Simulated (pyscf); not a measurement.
PySCF, gas phase, ωB97X-D3(BJ)/def2-SVP geometries.

### Question
For `[F][C]([F])([F])[O][Si]([F])([F])[F]` -> `[O]=[C]([F])[F]` + `[F][Si]([F])([F])[F]`, an elimination (singlet surface; C–F, O–Si broken, F–Si formed), PBE/def2-TZVP gives ΔE‡ = 1.11 eV and ΔE = -0.30 eV (zero: the reactant's lowest minimum found). In which direction and how far do B3LYP-D3(BJ)/def2-TZVP, PBE0-D3(BJ)/def2-TZVP, ωB97M-D3(BJ)/def2-TZVP move these?

### Answer
B3LYP-D3(BJ): ΔE‡ = 1.28 eV, ΔE = -0.22 eV; PBE0-D3(BJ): ΔE‡ = 1.33 eV, ΔE = -0.03 eV; ωB97M-D3(BJ): ΔE‡ = 1.30 eV, ΔE = -0.13 eV. PBE's barrier lies under all of them, by 0.17 to 0.22 eV. Its reaction energy lies under all of them, by 0.08 to 0.27 eV. This is the saddle that the search found; another between the same sides may lie lower.
